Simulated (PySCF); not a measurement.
Z-matrix (Å, degrees):
```
F
```
Charge 0, spin multiplicity 2.

Task: What are the computed highest occupied spin orbital energy and total energy (r2SCAN-D4/def2-TZVP in PySCF)?

Result: 
```json
{
 "highest_occupied_spin_orbital": "-10.68 eV",
 "total_energy": "-99.7276 Ha"
}
```
